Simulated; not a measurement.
**Question.** Name a neutral molecule of C, F, S and H with HOMO energy (ωB97M-V/def2-TZVPP) between -9.20 and -8.90 eV and HOMO–LUMO gap (PBE/def2-TZVPP) between 4.35 and 4.65 eV (PBE0-D4/def2-TZVP geometry).

**Answer.** `C=C(S)CF` (-9.06 eV, 4.51 eV); `FC#CS` (-9.00 eV, 4.61 eV). Other molecules can fit too; these were computed, each in one conformer that needn't be the lowest.

Wall-clock time of a run on species here: PBE0-D4/def2-TZVP vibrational analysis, 33 s. It ran on 2 threads of Arm Neoverse V2. Shared host; development build.
